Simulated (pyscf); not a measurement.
`[OH][Sn]([OH])([OH])[OH]` + `[CH2]=[C]([CH3])[CH3]` → `[CH3][C]([CH3])([CH3])[O][Sn]([OH])([OH])[OH]`, an addition across a multiple bond or ene-type step (singlet surface; H–O broken, C–O, C–H formed). PySCF, gas phase, ωB97X-D3(BJ)/def2-SVP geometries. Energies in kJ/mol from the separated reactants.

AM1 to PM7: differences of heats of formation from MOPAC, which are fitted to 298 K values and so differ in kind from electronic energies by zero-point and thermal terms. 

**Question.** Quick PM3 single points give ΔE‡ = 281.1 kJ/mol and ΔE = -19.3 kJ/mol. What does ωB97M-D3(BJ)/def2-TZVP give, and how far is the quick result from it?

**Answer.** ωB97M-D3(BJ)/def2-TZVP gives ΔE‡ = 174.8 kJ/mol and ΔE = -72.2 kJ/mol. PM3 lies 106.3 kJ/mol over it in the barrier and 52.9 kJ/mol over it in the reaction energy, so on this step it does not hold to within 12.6 kJ/mol. ωB97M-D3(BJ)/def2-TZVP has limits of its own. On the reactant side the descent ends in a bound adduct (not fully relaxed), 36.3 kJ/mol under the separated species and 207.7 kJ/mol under the saddle at ωB97X-D3(BJ)/def2-TZVP. One saddle was located; it need not be the lowest between these sides. In the def2 sets elements past Kr carry core potentials, without spin-orbit coupling.
